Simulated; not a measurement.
input.yaml

```yaml
crystal:
  periodic: [false, false, false]
  atoms:
    - { symbol: O, position_ang: [-0.59441, 1.01302, -1.20775] }
    - { symbol: S, position_ang: [0.76466, 1.00671, -0.34036] }
    - { symbol: C, position_ang: [0.50598, -0.37265, 0.62718] }
    - { symbol: S, position_ang: [-0.84887, -1.28787, 0.52055] }
    - { symbol: H, position_ang: [-1.13676, 0.2313, -0.91251] }
    - { symbol: H, position_ang: [1.3094, -0.59051, 1.31289] }
basis:
  gaussian: { orbitals: def2-SVP }
hamiltonian:
  xc: lda
relax:
  f_tol: 0.015
  max_steps: 40
output:
  orbitals: {}
```

Run as:

```bash
$ dft run input.yaml --threads 1 --pin off --max-ram 2048MiB --backend cpu --events-out ev --progress --plain --runs-dir out
```

Hardware: 1 thread of Intel(R) Xeon(R) Platinum 8559C (Emerald Rapids), on a shared host.

Roughly how long does this run take, and how much memory?

7.8 s, with a peak of 0.17 GiB, for 8 ionic steps.
